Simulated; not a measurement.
C3H6O, SMILES `CC(C)=O` (charge 0, multiplicity 1).

Z-matrix (Å, degrees):
```
C
O 1 1.2088
C 1 1.5128 2 121.80
H 3 1.0874 1 110.09 2 -2.84
H 3 1.0928 4 109.92 1 121.83
H 3 1.0932 4 109.61 5 117.14
C 1 1.5128 2 121.80 3 -179.98
H 7 1.0874 1 110.10 2 -3.06
H 7 1.0928 8 109.93 1 121.89
H 7 1.0932 8 109.61 9 117.14
```
Charge 0, spin multiplicity 1.

Frozen-core energies in 6-31g from the program at a geometry from B3LYP-D3(BJ)/def2-TZVP; the HF reference has <S^2> = 0.00 and the T1 diagnostic is 0.012.

```csv
level,energy (Ha)
HF,-191.87459
MP2,-192.26970
CCSD,-192.30214
CCSD(T),-192.31335
```

### Question
Estimate the energies of CCSDT and CCSDT(Q), and give each level's difference from CCSDT(Q).

### Answer

```csv
level,energy (Ha),difference from CCSDT(Q) (mHa)
MP2,-192.26970,45.44
CCSD,-192.30214,13.00
CCSD(T),-192.31335,1.79
CCSDT,-192.31403,1.11
CCSDT(Q),-192.31514,0.00
```
